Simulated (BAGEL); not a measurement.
# One shape, several levels: C5H8 (Bicyclo[2.1.0]pentane)

We compute a comparison of 4 runs (B3LYP/6-31G*, B3LYP/cc-pVDZ, PBE0/cc-pVDZ, RI-MP2/cc-pVDZ) of C5H8 (Bicyclo[2.1.0]pentane). 

Program for the calculation: BAGEL 1.2.2.

### 1 The system as given

C5H8 has 13 atoms, charge 0, and is taken as a singlet. SMILES: `C1CC2CC12`. The coordinates come from a PBE0-D4/def2-TZVP relaxation.

Bond lengths: C1–C2 1.553 Å, C2–C3 1.523 Å, C3–C4 1.492 Å, C1–C5 1.523 Å, C3–C5 1.522 Å, C4–C5 1.492 Å, C1–H6 1.094 Å, C1–H7 1.090 Å, C2–H8 1.090 Å, C2–H9 1.094 Å, C3–H10 1.083 Å, C4–H11 1.084 Å, C4–H12 1.087 Å, C5–H13 1.083 Å. Some angles: C1–C2–C3 89.4°, C2–C1–C5 89.4°, C2–C3–C4 109.9°, C2–C3–C5 90.6°, C4–C3–C5 59.3°, C3–C4–C5 61.3°, C1–C5–C3 90.6°, C1–C5–C4 109.9°, C3–C5–C4 59.3°, C1–C2–H8 111.9°.

### 2 A single-point energy at B3LYP/6-31G(d) (density fitting with cc-pvqz-jkfit, spherical functions) (run 1)

The input, calc.json:

```json
{ "bagel": [

{
  "title": "molecule",
  "basis": "6-31gs.json",
  "df_basis": "cc-pvqz-jkfit",
  "angstrom": true,
  "geometry": [
    { "atom": "C", "xyz": [      -0.795730,       0.701410,      -0.647570 ] },
    { "atom": "C", "xyz": [      -0.913310,      -0.799570,      -0.266570 ] },
    { "atom": "C", "xyz": [       0.189090,      -0.607760,       0.765970 ] },
    { "atom": "C", "xyz": [       1.419840,      -0.085020,       0.103220 ] },
    { "atom": "C", "xyz": [       0.304310,       0.863190,       0.392610 ] },
    { "atom": "H", "xyz": [      -0.513080,       0.933420,      -1.678310 ] },
    { "atom": "H", "xyz": [      -1.702620,       1.254840,      -0.402210 ] },
    { "atom": "H", "xyz": [      -1.881680,      -1.030970,       0.178010 ] },
    { "atom": "H", "xyz": [      -0.706150,      -1.531140,      -1.052730 ] },
    { "atom": "H", "xyz": [       0.223940,      -1.064500,       1.747000 ] },
    { "atom": "H", "xyz": [       2.288750,       0.009560,       0.743960 ] },
    { "atom": "H", "xyz": [       1.644610,      -0.363270,      -0.923660 ] },
    { "atom": "H", "xyz": [       0.442030,       1.719820,       1.040270 ] }
  ]
},

{
  "title": "ks",
  "xc_func": "b3lyp"
},

{
  "title": "print",
  "file": "orbitals.molden",
  "orbitals": true
}

]}
```

The basis set 6-31G* is read from a file made from the Basis Set Exchange's data (not shown).

Launch:

```
BAGEL_NUM_THREADS=1 BAGEL calc.json > calc.out
```

What it wrote:

```text
* using 1 threads per process

  ===============================================================
  ===============================================================

  *** Geometry ***

  { "atom" : "C", "xyz" : [     -1.503712,      1.325473,     -1.223730 ] },
  { "atom" : "C", "xyz" : [     -1.725906,     -1.510968,     -0.503744 ] },
  { "atom" : "C", "xyz" : [      0.357328,     -1.148500,      1.447474 ] },
[... 9 lines of this table left out ...]
  { "atom" : "H", "xyz" : [      0.835316,      3.249989,      1.965825 ] },

  Number of auxiliary basis functions:      938

  Since a DF basis is specified, we compute 2- and 3-index integrals:
    o Being stored without compression. Storage requirement is 0.055 GB

  Number of basis functions:       86
  Number of electrons      :       38

    * METHOD: MOLECULE                             1.63

  *** Kohn-Sham DFT ***

    * Removing 28697 points whose weight is below 1.00e-10
    * Grid points: 165081

  === Nuclear Repulsion ===
   176.8947492084

       - DIIS with orbital gradients will be used.

  === KS iteration (b3lyp / 6-31gs.json) ===
      0       -156.09547855          0.18704951           0.92
      1       -164.13835780          0.11638867           0.74
      2       -160.40251539          0.19812463           0.63
[... 18 lines of this table left out ...]
     21       -195.27639981          0.00000000           0.78
    * SCF iteration converged.

    * Permanent dipole moment:
           (    0.045048,    -0.027729,    -0.095364) a.u.

    * METHOD: KS                                  17.59

    * METHOD: PRINT                                0.02

  ===============================================================
```

It took 20 s on 1 thread of Intel Xeon 6975P-C (Granite Rapids), shared host; peak memory 0.65 GiB.

### 3 A single-point energy at B3LYP/cc-pVDZ (density fitting with cc-pvqz-jkfit) (run 2)

The input, input.json:

```json
{ "bagel": [

{
  "title": "molecule",
  "basis": "cc-pvdz.json",
  "df_basis": "cc-pvqz-jkfit",
  "angstrom": true,
  "geometry": [
    { "atom": "C", "xyz": [      -0.795730,       0.701410,      -0.647570 ] },
    { "atom": "C", "xyz": [      -0.913310,      -0.799570,      -0.266570 ] },
    { "atom": "C", "xyz": [       0.189090,      -0.607760,       0.765970 ] },
    { "atom": "C", "xyz": [       1.419840,      -0.085020,       0.103220 ] },
    { "atom": "C", "xyz": [       0.304310,       0.863190,       0.392610 ] },
    { "atom": "H", "xyz": [      -0.513080,       0.933420,      -1.678310 ] },
    { "atom": "H", "xyz": [      -1.702620,       1.254840,      -0.402210 ] },
    { "atom": "H", "xyz": [      -1.881680,      -1.030970,       0.178010 ] },
    { "atom": "H", "xyz": [      -0.706150,      -1.531140,      -1.052730 ] },
    { "atom": "H", "xyz": [       0.223940,      -1.064500,       1.747000 ] },
    { "atom": "H", "xyz": [       2.288750,       0.009560,       0.743960 ] },
    { "atom": "H", "xyz": [       1.644610,      -0.363270,      -0.923660 ] },
    { "atom": "H", "xyz": [       0.442030,       1.719820,       1.040270 ] }
  ]
},

{
  "title": "ks",
  "xc_func": "b3lyp"
},

{
  "title": "print",
  "file": "orbitals.molden",
  "orbitals": true
}

]}
```

The basis set cc-pVDZ is read from a file made from the Basis Set Exchange's data (not shown).

Launch:

```
BAGEL_NUM_THREADS=1 BAGEL input.json > input.out
```

What it wrote:

```text
* using 1 threads per process

  ===============================================================
  ===============================================================

  *** Geometry ***

  { "atom" : "C", "xyz" : [     -1.503712,      1.325473,     -1.223730 ] },
  { "atom" : "C", "xyz" : [     -1.725906,     -1.510968,     -0.503744 ] },
  { "atom" : "C", "xyz" : [      0.357328,     -1.148500,      1.447474 ] },
[... 9 lines of this table left out ...]
  { "atom" : "H", "xyz" : [      0.835316,      3.249989,      1.965825 ] },

  Number of auxiliary basis functions:      938

  Since a DF basis is specified, we compute 2- and 3-index integrals:
    o Being stored without compression. Storage requirement is 0.091 GB

  Number of basis functions:      110
  Number of electrons      :       38

    * METHOD: MOLECULE                             1.81

  *** Kohn-Sham DFT ***

    * Removing 28697 points whose weight is below 1.00e-10
    * Grid points: 165081

  === Nuclear Repulsion ===
   176.8947492084

       - DIIS with orbital gradients will be used.

  === KS iteration (b3lyp / cc-pvdz.json) ===
      0       -158.15899782          0.12643021           0.89
      1       -160.47013985          0.12569183           0.96
      2       -161.13815679          0.14243799           0.94
[... 15 lines of this table left out ...]
     18       -195.28631507          0.00000000           0.99
    * SCF iteration converged.

    * Permanent dipole moment:
           (    0.044111,    -0.027407,    -0.094402) a.u.

    * METHOD: KS                                  19.13

    * METHOD: PRINT                                0.02

  ===============================================================
```

Run time: 22 s. Hardware: 1 thread of Intel Xeon 6975P-C (Granite Rapids), shared host; peak memory 0.82 GiB.

Run 3 isn't shown in full; the table further down has it.

### 4 A single-point energy at RI-MP2/cc-pVDZ (density fitting with cc-pvqz-jkfit) (run 4)

The input, job.json:

```json
{ "bagel" : [

{
  "title" : "molecule",
  "basis" : "cc-pvdz.json",
  "df_basis" : "cc-pvqz-jkfit",
  "angstrom" : true,
  "geometry" : [
    { "atom" : "C", "xyz" : [      -0.795730,       0.701410,      -0.647570 ] },
    { "atom" : "C", "xyz" : [      -0.913310,      -0.799570,      -0.266570 ] },
    { "atom" : "C", "xyz" : [       0.189090,      -0.607760,       0.765970 ] },
    { "atom" : "C", "xyz" : [       1.419840,      -0.085020,       0.103220 ] },
    { "atom" : "C", "xyz" : [       0.304310,       0.863190,       0.392610 ] },
    { "atom" : "H", "xyz" : [      -0.513080,       0.933420,      -1.678310 ] },
    { "atom" : "H", "xyz" : [      -1.702620,       1.254840,      -0.402210 ] },
    { "atom" : "H", "xyz" : [      -1.881680,      -1.030970,       0.178010 ] },
    { "atom" : "H", "xyz" : [      -0.706150,      -1.531140,      -1.052730 ] },
    { "atom" : "H", "xyz" : [       0.223940,      -1.064500,       1.747000 ] },
    { "atom" : "H", "xyz" : [       2.288750,       0.009560,       0.743960 ] },
    { "atom" : "H", "xyz" : [       1.644610,      -0.363270,      -0.923660 ] },
    { "atom" : "H", "xyz" : [       0.442030,       1.719820,       1.040270 ] }
  ]
},

{
  "title" : "hf"
},

{
  "title" : "mp2",
  "ncore" : 5
}

]}
```

The basis set cc-pVDZ is read from a file made from the Basis Set Exchange's data (not shown).

Launch:

```
BAGEL_NUM_THREADS=1 BAGEL job.json > job.out
```

What it wrote:

```text
* using 1 threads per process

  ===============================================================
  ===============================================================

  *** Geometry ***

  { "atom" : "C", "xyz" : [     -1.503712,      1.325473,     -1.223730 ] },
  { "atom" : "C", "xyz" : [     -1.725906,     -1.510968,     -0.503744 ] },
  { "atom" : "C", "xyz" : [      0.357328,     -1.148500,      1.447474 ] },
[... 9 lines of this table left out ...]
  { "atom" : "H", "xyz" : [      0.835316,      3.249989,      1.965825 ] },

[... 23 lines left out ...]
    * SCF iteration converged.
[... 1 line left out ...]
    * Permanent dipole moment:
[... 2 lines left out ...]
    * METHOD: HF                                   3.21

  *** RHF ***

  === Nuclear Repulsion ===
   176.8947492084

      * DIIS with orbital gradients will be used.

  === RHF iteration (cc-pvdz.json) ===
      0       -193.94048617          0.00000000           0.24
    * SCF iteration converged.

    * Permanent dipole moment:
           (    0.043282,    -0.027039,    -0.093161) a.u.

  === DF-MP2 calculation ===

    * freezing 5 orbitals
    * 3-index integral transformation done
    * assembly done

      MP2 correlation energy:   -0.6924359318      0.23

      MP2 total energy:       -194.6329220985

    * METHOD: MP2                                  0.75

  ===============================================================
```

Wall time 5.4 s (1 thread of Intel Xeon 6975P-C (Granite Rapids), shared host); peak memory 0.26 GiB.

### 5 Overview of the runs

```csv
run,level,frozen core orbitals,energy (Eh),dipole moment (D),HOMO energy (eV),LUMO energy (eV),wall time
1,"B3LYP/6-31G* (density fitting with cc-pvqz-jkfit, spherical functions)",–,-195.276400,0.28,-6.85,2.69,20 s
2,B3LYP/cc-pVDZ (density fitting with cc-pvqz-jkfit),–,-195.286315,0.27,-7.00,1.75,22 s
3,PBE0/cc-pVDZ (density fitting with cc-pvqz-jkfit),–,-195.057526,0.27,-7.24,2.08,23 s
4,RI-MP2/cc-pVDZ (density fitting with cc-pvqz-jkfit),5,-194.632922,–,–,–,5.4 s
```

### 6 What came out

```
                                          quantity          value
                               run 4: total energy  -194.63292 Eh
run 4: correlation energy (5 core orbitals frozen)     -692.4 mEh
```

In words: Over runs 1, 2, 3 the dipole moment (its size) runs from 0.27 D (PBE0/cc-pVDZ) to 0.28 D (B3LYP/6-31G*). The two ends differ in method and basis. Over runs 1, 2, 3 the HOMO–LUMO gap runs from 8.76 eV (B3LYP/cc-pVDZ) to 9.54 eV (B3LYP/6-31G*). Totals of different functionals can't be ranked against each other. All runs together took 70 s, the longest 23 s.
